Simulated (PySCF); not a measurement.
# SO3 (SMILES O=S(=O)=O): levels of theory compared

Aim: a comparison of 6 runs (B3LYP/6-31G*, CAM-B3LYP/6-311+G**, M06-L/6-311+G**, PBE/6-311+G**, TPSS/6-311+G**, revPBE/6-311+G**) of SO3. The job is set up through a Python script.

Program for the calculation: PySCF 2.14.0.

6 further runs of the same task are left out: 2 that didn't finish, 4 set aside as unsound or not needed.

**1. The molecule**

The species is SO3 (4 atoms), meant as a singlet with charge 0. As SMILES, `O=S(=O)=O`. The shape is that of a PBE0-D4/def2-TZVP optimisation.

Bond lengths: O1–S2 1.419 Å, S2–O3 1.419 Å, S2–O4 1.419 Å. Angles: O1–S2–O3 120.0°, O1–S2–O4 120.0°, O3–S2–O4 120.0°.

**2. A single-point energy at B3LYP/6-31G(d) (spherical functions) (run 1)**

File calc.py:

```python
from pyscf import gto, dft

mol = gto.M(
    atom='''
O     -2.119460    -1.293725     1.014254
S      0.000019    -0.000057    -0.000076
O      2.473538    -0.619225     0.832349
O     -0.354097     1.913008    -1.846546
''',
    unit='bohr',
    spin=0,
    max_memory=1860,
    verbose=3,
    basis='6-31g*',
)

ks = dft.RKS(mol, xc='b3lyp')
ks.conv_tol = 1e-10
ks.grids.level = 5
ks.kernel()
if not ks.converged:
    ks = ks.newton().run(ks.mo_coeff, ks.mo_occ)

etot = ks.e_tot
print('E(%s) = %.9f' % ('B3LYP', etot))
```

Command:

```bash
$ OMP_NUM_THREADS=1 python calc.py
```

What it wrote:

```text
converged SCF energy = -623.747972713795
E(B3LYP) = -623.747972714
```

It took 8.1 s on 1 thread of Arm Neoverse V1, shared host; peak memory 0.32 GiB.

**3. The energy at CAM-B3LYP/6-311+G(d,p) (run 2)**

File input.py:

```python
# sulfur trioxide
from pyscf import gto, dft

system = gto.M(
    atom=[
    ('O', (-1.121570, -0.684610, 0.536720)),
    ('S', (0.000010, -0.000030, -0.000040)),
    ('O', (1.308940, -0.327680, 0.440460)),
    ('O', (-0.187380, 1.012320, -0.977150)),
],
    verbose=3,
    basis='6-311+g**',
    max_memory=1860,
)

myscf = dft.RKS(system)
myscf.xc = 'cam-b3lyp'
myscf.conv_tol = 1e-10
myscf.grids.level = 5
myscf.kernel()
if not myscf.converged:
    myscf = myscf.newton().run(myscf.mo_coeff, myscf.mo_occ)

etot = myscf.e_tot
print(f'total energy: {etot:.8f} hartree')
```

Command:

```bash
$ OMP_NUM_THREADS=1 python input.py
```

What it wrote:

```text
converged SCF energy = -623.780822738274
total energy: -623.78082274 hartree
```

Wall time 20 s (1 thread of Arm Neoverse V1, shared host); peak memory 0.48 GiB.

Runs 3 to 5 aren't shown in full; the table further down has their settings and results.

**4. The energy at revPBE/6-311+G(d,p) (run 6)**

File mol.xyz:

```xyz
4
O3S
O     -1.121570    -0.684610     0.536720
S      0.000010    -0.000030    -0.000040
O      1.308940    -0.327680     0.440460
O     -0.187380     1.012320    -0.977150
```

File input.py:

```python
from pyscf import gto, dft

system = gto.M(
    atom='mol.xyz',
    verbose=4,
    max_memory=1860,
    basis='6-311+g**',
)

calc0 = dft.RKS(system)
calc0.xc = 'revpbe'
calc0.grids.level = 5
calc0.conv_tol = 1e-10
calc0.kernel()
if not calc0.converged:
    calc0 = calc0.newton().run(calc0.mo_coeff, calc0.mo_occ)

energy = calc0.e_tot
print('Final energy', energy)
```

Command:

```bash
$ OMP_NUM_THREADS=1 python input.py
```

What it wrote:

```text
PySCF version 2.14.0

[... 72 lines left out ...]
converged SCF energy = -623.717420548408
Final energy -623.7174205484077
```

Wall time 12 s (1 thread of Arm Neoverse V1, shared host); peak memory 0.48 GiB.

**5. The series**

```csv
run,level,energy (Eh),dipole moment (D),HOMO energy (eV),LUMO energy (eV),wall time
1,B3LYP/6-31G* (spherical functions),-623.747973,0.00,-9.41,-2.46,8.1 s
2,CAM-B3LYP/6-311+G**,-623.780823,0.00,-11.61,-1.67,20 s
3,M06-L/6-311+G**,-623.826392,0.00,-8.60,-3.37,27 s
4,PBE/6-311+G**,-623.468771,0.00,-8.30,-3.62,12 s
5,TPSS/6-311+G**,-623.899830,0.00,-8.42,-3.54,26 s
6,revPBE/6-311+G**,-623.717421,0.00,-8.23,-3.52,12 s
```

**6. What came out**

| quantity | value |
| --- | --- |
| run 6: total energy | -623.71742 Eh |
| run 6: dipole moment | 0.00 D |
| run 6: HOMO energy | -8.23 eV |
| run 6: LUMO energy | -3.52 eV |
| run 6: HOMO–LUMO gap | 4.70 eV |

What this shows: The HOMO–LUMO gap runs from 4.69 eV (PBE/6-311+G**) to 9.93 eV (CAM-B3LYP/6-311+G**). Totals of different functionals can't be ranked against each other. All runs together took 1.8 min, the longest 27 s.
